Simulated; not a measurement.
Candidate structures of InP, relaxed level by level: InP (P6₃mc, No. 186, 4 atoms in the cell; start mp-966800; a measured phase of this formula has another space group); InP (model structure, started from the BeO type, P4₂/mnm, No. 136, 8 atoms in the cell); InP (model structure, started from the CsCl type, Pm-3m, No. 221, 2 atoms in the cell); zinc-blende InP. Levels: LDA (PAW), PBE (plane waves, PAW), PBEsol (plane waves, PAW), PBE-D3(BJ) (PAW).

Task: Which structure has the lowest energy at each level, and how far above it lie the others?

Result: Lowest: LDA, zinc-blende InP (within 10 meV/atom of InP (P6₃mc, No. 186, 4 atoms in the cell; start mp-966800; a measured phase of this formula has another space group), too close to call); PBE, zinc-blende InP (within 10 meV/atom of InP (P6₃mc, No. 186, 4 atoms in the cell; start mp-966800; a measured phase of this formula has another space group), too close to call); PBEsol, zinc-blende InP (within 10 meV/atom of InP (P6₃mc, No. 186, 4 atoms in the cell; start mp-966800; a measured phase of this formula has another space group), too close to call); PBE-D3(BJ), zinc-blende InP (within 10 meV/atom of InP (P6₃mc, No. 186, 4 atoms in the cell; start mp-966800; a measured phase of this formula has another space group), too close to call). Energies above the lowest of these candidates, meV/atom:

| structure | LDA | PBE | PBEsol | PBE-D3(BJ) |
|---|---|---|---|---|
| zinc-blende InP | 0 | 0 | 0 | 0 |
| InP (P6₃mc, No. 186, 4 atoms in the cell; start mp-966800; a measured phase of this formula has another space group) | 5 | 5 | 5 | 6 |
| InP (model structure, started from the BeO type, P4₂/mnm, No. 136, 8 atoms in the cell) | 75 | 58 | 68 | 78 |
| InP (model structure, started from the CsCl type, Pm-3m, No. 221, 2 atoms in the cell) | 529 | 603 | 520 | 509 |

Zinc-blende is the known phase of bulk InP; its cell here was built from the zinc-blende prototype.

Static-lattice energies; unlike cells have unlike k meshes, which leaves some meV/atom of uncertainty, and other structures than these can lie lower.

Note: the relaxation could not lower the start's symmetry, so the cell can be a saddle point above a distorted one.

A model structure was made by putting elements into a prototype or built by hand; it is no filed structure, need not be a known phase, and can be a saddle point held by its symmetry.

A start named mp-… is a Materials Project structure, which need not be a measured phase.
